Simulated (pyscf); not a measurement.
`[F][W]([F])([F])([F])([F])[Cl]` + `[F][Si]([Cl])([Cl])[Cl]` → `[F][W]([F])([F])([F])([F])[F]` + `[Cl][Si]([Cl])([Cl])[Cl]`, a four-centre exchange (singlet surface; Cl–W, F–Si broken, F–W, Cl–Si formed). PySCF, gas phase, ωB97X-D3(BJ)/def2-SVP geometries. Energies in kJ/mol from the separated reactants.

Small-basis levels: PySCF, no dispersion term, spherical d functions. 

Q: In single points B3LYP/6-31G*+LANL2DZ puts the saddle at 165.9 kJ/mol and the reaction energy at -10.8 kJ/mol. Should these be trusted to within a few kcal/mol? Compare with ωB97M-D3(BJ)/def2-TZVP.

A: ωB97M-D3(BJ)/def2-TZVP gives ΔE‡ = 158.2 kJ/mol and ΔE = +8.5 kJ/mol. B3LYP/6-31G*+LANL2DZ lies 7.6 kJ/mol over it in the barrier and 19.3 kJ/mol under it in the reaction energy, so on this step it does not hold to within 12.6 kJ/mol. ωB97M-D3(BJ)/def2-TZVP has limits of its own. This is the saddle that the search found; another between the same sides may lie lower. Elements past Kr carry the def2 core potentials, without spin-orbit coupling.
